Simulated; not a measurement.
Born–Oppenheimer molecular dynamics of BH3O (5 atoms, charge 0, multiplicity 1). It goes on from the last frame of an earlier run, with new velocities.

These are results of RKS PBE0/def2-SVP, not measurements.

- ensemble: NVT, Langevin thermostat
- time step: 0.25 fs
- steps asked: 250
- set temperature: 500 K
- friction: 0.01 /fs
- seed: 874470

Frames 5 fs apart, positions in Å, forces in eV/Å.

Velocities at 2.5 fs (Å/ps):

```
B 1.06 -1.82 -7.01
H -14.28 -48.64 7.37
H 10.66 17.48 -0.17
O 3.26 6.05 1.48
H -16.90 -5.99 1.33
```

```xyz
5
Properties=species:S:1:pos:R:3:forces:R:3 time_fs=2.5 energy_less_start_eV=0.008 T=382
B 0.045 -0.099 -0.022 -0.56 -0.28 0.01
H 0.000 -0.115 1.187 0.13 0.14 0.09
H 1.038 0.011 -0.680 0.34 0.04 0.02
O -1.081 -0.266 -0.738 1.01 0.24 -0.96
H -1.905 -0.282 -0.285 -0.93 -0.14 0.84
5
Properties=species:S:1:pos:R:3:forces:R:3 time_fs=7.5 energy_less_start_eV=0.052 T=315
B 0.048 -0.113 -0.052 0.56 -0.50 1.25
H -0.028 -0.321 1.181 0.38 0.36 -0.64
H 1.098 0.099 -0.666 -0.54 -0.05 0.30
O -1.077 -0.233 -0.742 -1.46 0.23 -0.65
H -1.922 -0.331 -0.254 1.06 -0.05 -0.25
5
Properties=species:S:1:pos:R:3:forces:R:3 time_fs=12.5 energy_less_start_eV=0.015 T=327
B 0.059 -0.141 -0.059 -0.25 -0.16 0.08
H -0.023 -0.458 1.080 0.30 -0.08 0.83
H 1.079 0.191 -0.583 0.17 0.08 -0.29
O -1.082 -0.194 -0.756 -0.54 0.18 -0.31
H -1.839 -0.414 -0.192 0.32 -0.01 -0.32
5
Properties=species:S:1:pos:R:3:forces:R:3 time_fs=17.5 energy_less_start_eV=0.019 T=304
B 0.070 -0.171 -0.064 -0.36 0.29 0.34
H 0.036 -0.596 1.093 0.17 0.04 -0.37
H 1.060 0.328 -0.543 -0.02 -0.19 -0.15
O -1.090 -0.153 -0.768 0.71 0.03 0.34
H -1.766 -0.477 -0.171 -0.50 -0.17 -0.16
5
Properties=species:S:1:pos:R:3:forces:R:3 time_fs=22.5 energy_less_start_eV=0.042 T=261
B 0.073 -0.208 -0.056 -0.31 1.27 -0.53
H 0.105 -0.697 1.052 -0.01 -0.29 -0.07
H 1.015 0.431 -0.513 -0.15 -0.51 0.05
O -1.087 -0.120 -0.773 0.10 -0.84 1.31
H -1.787 -0.556 -0.240 0.37 0.37 -0.75
5
Properties=species:S:1:pos:R:3:forces:R:3 time_fs=27.5 energy_less_start_eV=0.006 T=236
B 0.073 -0.233 -0.054 -0.59 0.47 0.28
H 0.155 -0.850 0.998 -0.15 -0.13 -0.33
H 0.968 0.440 -0.450 0.58 0.07 -0.25
O -1.075 -0.097 -0.760 0.54 -0.17 0.20
H -1.800 -0.583 -0.371 -0.38 -0.24 0.09
5
Properties=species:S:1:pos:R:3:forces:R:3 time_fs=32.5 energy_less_start_eV=0.034 T=238
B 0.068 -0.244 -0.054 1.09 0.65 -0.06
H 0.233 -0.996 0.903 -0.34 0.08 -0.32
H 1.014 0.483 -0.445 -0.63 -0.58 0.32
O -1.063 -0.074 -0.751 -1.11 -0.69 0.16
H -1.843 -0.622 -0.498 0.99 0.53 -0.10
5
Properties=species:S:1:pos:R:3:forces:R:3 time_fs=37.5 energy_less_start_eV=0.051 T=269
B 0.068 -0.246 -0.050 0.14 0.10 -0.87
H 0.285 -1.104 0.725 -0.33 -0.71 0.72
H 0.985 0.435 -0.376 0.33 0.62 -0.03
O -1.068 -0.054 -0.737 0.28 0.43 -0.15
H -1.776 -0.671 -0.592 -0.43 -0.44 0.33
5
Properties=species:S:1:pos:R:3:forces:R:3 time_fs=42.5 energy_less_start_eV=0.034 T=272
B 0.075 -0.252 -0.062 0.57 -0.92 -0.43
H 0.271 -1.276 0.613 -0.32 0.57 -0.11
H 1.008 0.468 -0.338 -0.15 0.30 0.30
O -1.075 -0.038 -0.725 -0.31 -0.41 0.14
H -1.709 -0.768 -0.624 0.21 0.47 0.10
5
Properties=species:S:1:pos:R:3:forces:R:3 time_fs=47.5 energy_less_start_eV=-0.006 T=302
B 0.093 -0.272 -0.101 0.55 -0.01 -0.23
H 0.227 -1.335 0.477 0.16 0.13 0.10
H 1.008 0.552 -0.233 -0.58 -0.34 0.20
O -1.078 -0.025 -0.709 0.03 0.19 -0.12
H -1.681 -0.770 -0.634 -0.16 0.03 0.06
5
Properties=species:S:1:pos:R:3:forces:R:3 time_fs=52.5 energy_less_start_eV=-0.005 T=326
B 0.117 -0.293 -0.151 -0.73 -0.56 0.55
H 0.262 -1.384 0.363 0.26 -0.04 -0.12
H 0.929 0.566 -0.087 0.43 0.43 -0.18
O -1.085 -0.007 -0.684 -0.03 0.03 -0.24
H -1.690 -0.759 -0.653 0.07 0.14 -0.01
5
Properties=species:S:1:pos:R:3:forces:R:3 time_fs=57.5 energy_less_start_eV=0.013 T=326
B 0.137 -0.318 -0.190 -0.26 0.38 0.76
H 0.376 -1.460 0.194 0.04 0.21 -0.31
H 0.908 0.616 0.029 -0.19 -0.41 -0.40
O -1.088 0.003 -0.673 0.09 -0.67 0.09
H -1.680 -0.772 -0.676 0.32 0.49 -0.14
```

Of the whole run (62 fs, mean temperature of the second half 309 K): The mean temperature of the second half is 38 % below the set value. A run of 0.062 ps of so small a system gives no equilibrium averages.

The run took 2.6 min on 1 thread of Arm Neoverse V1, with other jobs on the host, peak memory 0.08 GiB.
